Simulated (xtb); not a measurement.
CH₅S, charge +3, singlet, at a GFN2-xTB geometry of the parent state (a state made from the parent by changing its charge); GFN2-xTB (xtb 6.7.1).

Here is a job for xtb.
```
$ xtb mol.xyz --gfn 2 --chrg 3 --uhf 0 --json

# file mol.xyz
7

C     -0.03747748     1.18530286    -0.11525700
S     -0.02095352    -0.61772925     0.15157957
H      1.25160297    -0.85395482    -0.24996242
H     -1.06827047     1.52354437    -0.03438541
H      0.54627907     1.64404919     0.67989192
H      0.37245221     1.44603148    -1.08584758
H     -0.54194256    -0.98781933    -1.04342765
```

Q: Write the output that xtb gives for this input, abridged.

A: 
```
   ID    Z sym.   atoms
    1    6 C      1
    2   16 S      2
    3    1 H      3-7

           -------------------------------------------------
          |                Calculation Setup                |
           -------------------------------------------------

           -------------------------------------------------
          |                 G F N 2 - x T B                 |
           -------------------------------------------------

          ...................................................
          :                      SETUP                      :
          :.................................................:
          :  # basis functions                  19          :
          :  # atomic orbitals                  18          :
          :  # shells                           10          :
          :  # electrons                        12          :
          :  max. iterations                   250          :
          :  Hamiltonian                  GFN2-xTB          :
          :  restarted?                      false          :
          :  GBSA solvation                  false          :
          :  PC potential                    false          :
          :  electronic temp.          300.0000000     K    :
          :  accuracy                    1.0000000          :
          :  -> integral cutoff          0.2500000E+02      :
          :  -> integral neglect         0.1000000E-07      :
          :  -> SCF convergence          0.1000000E-05 Eh   :
          :  -> wf. convergence          0.1000000E-03 e    :
          :  Broyden damping             0.4000000          :
          :  net charge                          3          :
          :  unpaired electrons                  0          :
          ...................................................

 iter      E             dE          RMSdq      gap      omega  full diag
   1     -5.4136482 -0.541365E+01  0.101E+01    0.62       0.0  T
   2     -5.4152201 -0.157186E-02  0.664E+00    0.03       1.0  T
   3     -5.6434074 -0.228187E+00  0.443E+00    0.35       1.0  T
   4     -5.6511312 -0.772382E-02  0.390E+00    0.32       1.0  T
   5     -5.6714566 -0.203253E-01  0.121E+00    0.07       1.0  T
   6     -5.6694947  0.196182E-02  0.115E+00    0.07       1.0  T
   7     -5.6710616 -0.156687E-02  0.106E+00    0.16       1.0  T
   8     -5.6722233 -0.116164E-02  0.401E-01    0.12       1.0  T
   9     -5.6723470 -0.123778E-03  0.572E-02    0.11       1.0  T
[...]
         :: total energy              -5.597725276983 Eh    ::
[...]
             Fermi-level           -1.1668887 Eh          -31.7527 eV

     #   Z          covCN         q      C6AA      α(0)
     1   6 C        3.743    -0.219    24.937     7.124
     2  16 S        2.811     1.234   100.209    16.848
     3   1 H        0.921     0.370     0.533     1.142
     4   1 H        0.925     0.382     0.509     1.116
     5   1 H        0.925     0.382     0.509     1.116
     6   1 H        0.925     0.480     0.355     0.932
     7   1 H        0.921     0.370     0.533     1.142

 Mol. C6AA /au·bohr⁶  :        340.188240
 Mol. C8AA /au·bohr⁸  :      11833.506773
 Mol. α(0) /au        :         29.420221

Wiberg/Mayer (AO) data.
largest (>0.10) Wiberg bond orders for each atom

 ---------------------------------------------------------------------------
     #   Z sym  total        # sym  WBO       # sym  WBO       # sym  WBO
 ---------------------------------------------------------------------------
     1   6 C    3.539 --     2 S    1.366     4 H    0.752     5 H    0.752
                             6 H    0.517
     2  16 S    2.921 --     1 C    1.366     3 H    0.671     7 H    0.671
                             6 H    0.149
     3   1 H    0.801 --     2 S    0.671
     4   1 H    0.801 --     1 C    0.752
     5   1 H    0.801 --     1 C    0.752
     6   1 H    0.723 --     1 C    0.517     2 S    0.149
     7   1 H    0.801 --     2 S    0.671
 ---------------------------------------------------------------------------

Topologies differ in total number of bonds
Writing topology from bond orders to xtbtopo.mol

molecular dipole:
                 x           y           z       tot (Debye)
 q only:        0.424       0.381      -1.023
   full:        0.319      -0.000      -0.721       2.004
molecular quadrupole (traceless):
                xx          xy          yy          xz          yz          zz
 q only:       -4.110      -1.030       8.815       0.271       0.155      -4.706
  q+dip:       -4.687      -0.747       8.951      -0.204      -0.638      -4.264
   full:       -4.771      -0.677       8.755      -0.387      -0.790      -3.984

           -------------------------------------------------
          | TOTAL ENERGY               -5.597725276983 Eh   |
          | GRADIENT NORM               0.136810975339 Eh/α |
          | HOMO-LUMO GAP               0.108643446066 eV   |
           -------------------------------------------------

normal termination of xtb
```
